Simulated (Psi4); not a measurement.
# HNO3 (SMILES O=[N+]([O-])O) at M06-2X/def2-SVPD

What is the energy change on altering one bond length of HNO3 at M06-2X/def2-SVPD? 

The results are computed with Psi4 1.11.

### 1 The system as given

The species is HNO3 (5 atoms), meant as a singlet with charge 0. SMILES: `O=[N+]([O-])O`. The coordinates come from a PBE0-D4/def2-TZVP relaxation. This is one conformer, not always the lowest.

Bond lengths: O1–N2 1.186 Å, N2–O3 1.201 Å, N2–O4 1.385 Å, O4–H5 0.970 Å. Angles: O1–N2–O3 130.2°, O1–N2–O4 114.2°, O3–N2–O4 115.7°, N2–O4–H5 103.1°.

### 2 Energy and gradient at M06-2X/def2-SVPD

calc.in

```
memory 2200 mb

molecule {
  O      2.49041337    -0.59677551     1.41068055
  N      0.47827078    -0.52861309     0.42743715
  O     -1.12710825    -2.12397658     0.26730176
  O     -0.08329913     1.76301999    -0.70668198
  H     -1.75827678     1.48634519    -1.39871859
  units au
  symmetry c1
  no_reorient
  no_com
}

set puream true
set e_convergence 1e-09
set d_convergence 1e-08
set scf_type pk
set dft_radial_points 99
set dft_spherical_points 590

E, wfn = gradient("m06-2x/def2-SVPD", return_wfn=True)
```

On the command line:

```
$ psi4 -n 1 calc.in calc.out
```

calc.out, shortened:

```text
[...]
  Running in c1 symmetry.
[...]
  Nuclear repulsion =  127.635963245308730
[...]
  Multiplicity = 1
[...]
  Nalpha       = 16
  Nbeta        = 16
[...]
    Number of basis functions: 97
[...]
   @RKS iter   1:  -280.34700835013177    6.87827e-02   8.40529e-03 ADIIS/DIIS
[...]
   @RKS iter  12:  -280.57989704668097   -3.75167e-12   5.05573e-09 DIIS
[...]
    Orbital Energies [Eh]
    ---------------------
    Doubly Occupied:
       1A    -19.752936     2A    -19.720753     3A    -19.718766
       4A    -15.101279     5A     -1.447688     6A     -1.246134
       7A     -1.217127     8A     -0.811001     9A     -0.702505
      10A     -0.698869    11A     -0.659831    12A     -0.584371
      13A     -0.476473    14A     -0.456701    15A     -0.429188
      16A     -0.425218
[...]
  @RKS Final Energy:  -280.57989704668097
   => Energetics <=
    Nuclear Repulsion Energy =            127.6359632453087301
    One-Electron Energy =                -636.4653133182703186
    Two-Electron Energy =                 244.0549179246079348
    DFT Exchange-Correlation Energy =     -15.8054648983273474
    Empirical Dispersion Energy =           0.0000000000000000
    VV10 Nonlocal Energy =                  0.0000000000000000
    Total Energy =                       -280.5798970466809692
[...]
 Multipole Moments:
 ------------------------------------------------------------------------------------
     Multipole            Electronic (a.u.)      Nuclear  (a.u.)        Total (a.u.)
 ------------------------------------------------------------------------------------
 L = 1.  Multiply by 2.5417464519 to convert [e a0] to [Debye]
 Dipole X            :        -12.5107145           11.8296666           -0.6810479
 Dipole Y            :         10.3291102           -9.8758032            0.4533069
 Dipole Z            :         -9.8592406            9.3637441           -0.4954965
 Magnitude           :                                                    0.9564675
[...]
  -Total Gradient:
     Atom            X                  Y                   Z
    ------   -----------------  -----------------  -----------------
       1        0.002324967358     0.001572995072     0.000521924200
       2       -0.000071011198    -0.006121197815     0.002255202610
       3       -0.003043481818    -0.002040647202    -0.000666916296
       4       -0.000409411021     0.008623519208    -0.003452381557
       5        0.001195215013    -0.002044385670     0.001343978795
[...]
```

It took 53 s on 1 thread of Intel Xeon Platinum 8259CL at 2.50GHz (Skylake/Cascade Lake), shared host; peak memory 1 GiB.

### 3 The distorted shape: a single-point energy at M06-2X/def2-SVPD

job.in

```
memory 2200 MB

molecule geom {
  O      1.997491     0.359581     0.814292
  N      0.932711     0.395651     0.293982
  O     -0.596440    -1.123960     0.141450
  O      0.635541     1.608331    -0.306168
  H     -0.250819     1.461921    -0.672378
  units angstrom
  symmetry c1
  no_reorient
  no_com
}

set globals {
  puream true
  e_convergence 1e-09
  d_convergence 1e-08
  scf_type pk
  dft_radial_points 99
  dft_spherical_points 590
}

e_tot, wfn = energy("m06-2x/def2-SVPD", return_wfn=True)
```

On the command line:

```
$ psi4 job.in job.out -n 1
```

job.out, shortened:

```text
[...]
  Running in c1 symmetry.
[...]
  Nuclear repulsion =  107.356647929941602
[...]
  Multiplicity = 1
[...]
  Nalpha       = 16
  Nbeta        = 16
[...]
    Number of basis functions: 97
[...]
   @RKS iter   1:  -279.73890548219612   -2.70225e-01   1.12556e-02 DIIS/ADIIS
[...]
   @RKS iter  19:  -280.39792838436517   -7.38964e-13   5.09105e-09 DIIS
[...]
    Orbital Energies [Eh]
    ---------------------
    Doubly Occupied:
       1A    -19.780379     2A    -19.770675     3A    -19.726872
       4A    -15.038696     5A     -1.398774     6A     -1.231705
       7A     -1.005414     8A     -0.833159     9A     -0.711419
      10A     -0.654414    11A     -0.645288    12A     -0.553413
      13A     -0.481261    14A     -0.414013    15A     -0.405452
      16A     -0.404699
[...]
  @RKS Final Energy:  -280.39792838436517
   => Energetics <=
    Nuclear Repulsion Energy =            107.3566479299416017
    One-Electron Energy =                -596.4668874721660359
    Two-Electron Energy =                 224.3810460351580218
    DFT Exchange-Correlation Energy =     -15.6687348772987178
    Empirical Dispersion Energy =           0.0000000000000000
    VV10 Nonlocal Energy =                  0.0000000000000000
    Total Energy =                       -280.3979283843651729
[...]
 Multipole Moments:
 ------------------------------------------------------------------------------------
     Multipole            Electronic (a.u.)      Nuclear  (a.u.)        Total (a.u.)
 ------------------------------------------------------------------------------------
 L = 1.  Multiply by 2.5417464519 to convert [e a0] to [Debye]
 Dipole X            :        -42.8363852           42.6528081           -0.1835771
 Dipole Y            :        -19.9703314           20.7550397            0.7847082
 Dipole Z            :        -12.8225265           12.4383437           -0.3841828
 Magnitude           :                                                    0.8927844
[...]
```

Run time: 58 s. Hardware: 1 thread of Intel Xeon Platinum 8259CL at 2.50GHz (Skylake/Cascade Lake), shared host; peak memory 1.3 GiB.

### 4 What came out

Level: M06-2X/def2-SVPD.

| quantity | value |
| --- | --- |
| first shape: total energy | -280.57990 Eh |
| first shape: dipole moment | 2.43 D |
| first shape: HOMO energy | -11.57 eV |
| first shape: LUMO energy | -1.07 eV |
| first shape: HOMO–LUMO gap | 10.50 eV |
| first shape: largest force on an atom | 0.478 eV/Å |
| distorted shape: total energy | -280.39793 Eh |
| distorted shape: dipole moment | 2.27 D |
| distorted shape: HOMO energy | -11.01 eV |
| distorted shape: LUMO energy | -3.69 eV |
| distorted shape: HOMO–LUMO gap | 7.32 eV |
| energy change with the N2–O3 bond stretched from 1.201 to 2.161 Å | 4.952 eV |

In words: With the N2–O3 bond stretched from 1.201 to 2.161 Å the energy rises by 4.95 eV (114 kcal/mol). The first shape isn't relaxed at this level, so the change isn't measured from a minimum. A restricted reference can't describe the breaking bond well at this length. The largest force (first shape) is 0.48 eV/Å: the shape isn't a stationary point for this species at this level.
